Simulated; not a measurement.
# C5H9S (charge -1), SMILES C=C(C)C(C)[S-]: a ranking of conformers

Computed with the DFT code, driven from Python.

`conformers_c5h9s.py`
```python
'''Conformer energies of C5H9S(-).'''

import dft as az
from rdkit import Chem
from rdkit.Chem import AllChem

rd = Chem.AddHs(Chem.MolFromSmiles('C=C(C)C(C)[S-]'))
ids = list(AllChem.EmbedMultipleConfs(rd, numConfs=20, randomSeed=712, pruneRmsThresh=0.4))
field = [energy for _, energy in AllChem.MMFFOptimizeMoleculeConfs(rd)]
distinct = {round(e, 2): i for i, e in zip(ids, field)}
chosen = sorted(distinct.items())[:5]
found = []
for force_field, index in chosen:
    system = az.Crystal.molecule()
    for atom, xyz in zip(rd.GetAtoms(), rd.GetConformer(index).GetPositions()):
        system = system.atom(atom.GetSymbol(), xyz.round(5).tolist())
    job = (
        system.calculation()
        .basis(gaussian='cc-pVDZ')  # atom-centred Gaussian functions
        .functional('hf')
        .charge(-1)  # electrons removed from the neutral system
    )
    found.append(job.run(threads=1, pin='off').report['free_energy_ev'])
print('conformer   MMFF (kcal/mol)   this level (kcal/mol)')
for (force_field, index), e in zip(chosen, found):
    print(f'{index:9d} {force_field - chosen[0][0]:17.2f} {23.060548 * (e - min(found)):17.3f}')
```

```console
$ python conformers_c5h9s.py
conformer   MMFF (kcal/mol)   this level (kcal/mol)
        4              0.00             1.088
        5              0.46             0.000
```

Reading the output:
- These settings explore the input space; basis and method may be short of convergence.
- The conformers keep their force-field geometries.
- Anions want diffuse functions, which this basis lacks.
- The whole script took 6.4 s on 1 thread of Arm Neoverse V2, on a shared host, peak memory 0.39 GiB.
